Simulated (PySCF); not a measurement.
# doublet CH4S+ at 4 levels

Aim: a comparison of 4 runs (U-revPBE/cc-pVTZ, UBLYP/cc-pVTZ, UPBE/cc-pVTZ, USVWN5/cc-pVTZ) of doublet CH4S+. The job is set up through a Python script.

Program for the calculation: PySCF 2.14.0.

2 further runs of the same task are left out: 2 set aside as unsound or not needed. Runs told in other sessions of the task aren't counted.

## Step 1: The structure to begin with

CH4S+: 6 atoms, total charge +1, spin state doublet. As SMILES of the parent species, `CS`. The coordinates come from a GFN2-xTB relaxation. That shape belongs to the parent species and isn't relaxed for this state.

Bond lengths: C1–S2 1.821 Å, C1–H3 1.086 Å, C1–H4 1.085 Å, C1–H5 1.086 Å, S2–H6 1.331 Å. Angles: C1–S2–H6 96.2°, S2–C1–H3 109.7°, S2–C1–H4 106.4°, S2–C1–H5 109.7°, H3–C1–H4 110.0°, H3–C1–H5 111.0°, H4–C1–H5 110.0°.

## Step 2: A single-point energy at U-revPBE/cc-pVTZ (run 1)

run.py

```python
from pyscf import gto, dft

mol = gto.Mole()
mol.atom = [
    ('C', (-0.147600, -0.292240, -0.383640)),
    ('S', (0.566370, 0.045410, 1.257020)),
    ('H', (-1.177690, 0.050770, -0.412920)),
    ('H', (-0.111630, -1.368700, -0.517730)),
    ('H', (0.446400, 0.196670, -1.149940)),
    ('H', (0.424140, 1.368100, 1.207200)),
]
mol.charge = 1
mol.spin = 1
mol.verbose = 3
mol.max_memory = 1860
mol.basis = 'cc-pvtz'
mol.build()

mf = dft.UKS(mol)
mf.xc = 'revpbe'
mf.grids.level = 5
mf.conv_tol = 1e-10
mf.kernel()
if not mf.converged:
    mf = mf.newton().run(mf.mo_coeff, mf.mo_occ)

e_final = mf.e_tot
print('E(%s) = %.9f' % ('REVPBE', e_final))
```

On the command line:

```console
$ OMP_NUM_THREADS=1 python run.py
```

What it wrote:

```text
WARN: HOMO -0.26607660502583 >= LUMO -0.266076605025827

converged SCF energy = -438.308302746825  <S^2> = 0.75432177  2S+1 = 2.0043171
E(REVPBE) = -438.308302747
```

It took 29 s on 1 thread of Arm Neoverse V2, shared host; peak memory 0.66 GiB.

## Step 3: The energy at UBLYP/cc-pVTZ (run 2)

input.py

```python
from pyscf import gto, dft

molecule = gto.M(
    atom='''
C     -0.278924    -0.552254    -0.724975
S      1.070284     0.085812     2.375424
H     -2.225512     0.095941    -0.780306
H     -0.210950    -2.586468    -0.978368
H      0.843574     0.371652    -2.173072
H      0.801508     2.585334     2.281277
''',
    charge=1,
    basis='cc-pvtz',
    max_memory=1860,
    unit='bohr',
    verbose=3,
    spin=1,
)

myscf = dft.UKS(molecule, xc='blyp')
myscf.grids.level = 5
myscf.conv_tol = 1e-10
myscf.kernel()
if not myscf.converged:
    myscf = myscf.newton().run(myscf.mo_coeff, myscf.mo_occ)

e_tot = myscf.e_tot
print('E(%s) = %.9f' % ('BLYP', e_tot))
```

On the command line:

```console
$ OMP_NUM_THREADS=1 python input.py
```

What it wrote:

```text
converged SCF energy = -438.363919019436  <S^2> = 0.7532627  2S+1 = 2.00326
E(BLYP) = -438.363919019
```

It took 29 s on 1 thread of Arm Neoverse V2, shared host; peak memory 0.66 GiB.

Run 3 isn't shown in full; the table further down has it.

## Step 4: The energy at USVWN5/cc-pVTZ (run 4)

run.py

```python
from pyscf import gto, dft

mol = gto.Mole()
mol.atom = '''
C     -0.147600    -0.292240    -0.383640
S      0.566370     0.045410     1.257020
H     -1.177690     0.050770    -0.412920
H     -0.111630    -1.368700    -0.517730
H      0.446400     0.196670    -1.149940
H      0.424140     1.368100     1.207200
'''
mol.spin = 1
mol.basis = 'cc-pvtz'
mol.verbose = 4
mol.max_memory = 1860
mol.charge = 1
mol.build()

mf = dft.UKS(mol, xc='svwn')
mf.grids.level = 5
mf.conv_tol = 1e-10
mf.kernel()
if not mf.converged:
    mf = mf.newton().run(mf.mo_coeff, mf.mo_occ)

energy = mf.e_tot
print('Final energy', energy)
```

On the command line:

```console
$ OMP_NUM_THREADS=1 python run.py
```

What it wrote:

```text
PySCF version 2.14.0

[... 102 lines left out ...]
converged SCF energy = -436.616969649721  <S^2> = 0.75188256  2S+1 = 2.0018817
Final energy -436.6169696497213
```

Run time: 21 s. Hardware: 1 thread of Arm Neoverse V2, shared host; peak memory 0.45 GiB.

## Step 5: All runs side by side

| run | level | energy (Eh) | HOMO energy (eV) | LUMO energy (eV) | ⟨S²⟩ | wall time |
| --- | --- | --- | --- | --- | --- | --- |
| 1 | U-revPBE/cc-pVTZ | -438.308303 | -14.73 | -12.87 | 0.754 | 29 s |
| 2 | UBLYP/cc-pVTZ | -438.363919 | -14.53 | -12.94 | 0.753 | 29 s |
| 3 | UPBE/cc-pVTZ | -438.156659 | -14.72 | -12.96 | 0.754 | 29 s |
| 4 | USVWN5/cc-pVTZ | -436.616970 | -14.60 | -13.34 | 0.752 | 21 s |

## Step 6: What came out

| quantity | value |
| --- | --- |
| run 4: total energy | -436.61697 Eh |
| run 4: HOMO energy (highest over α and β) | -14.60 eV |
| run 4: LUMO energy (lowest over α and β) | -13.34 eV |
| run 4: ⟨S²⟩ | 0.752 |

Totals of different functionals can't be ranked against each other. All runs together took 1.8 min, the longest 29 s.
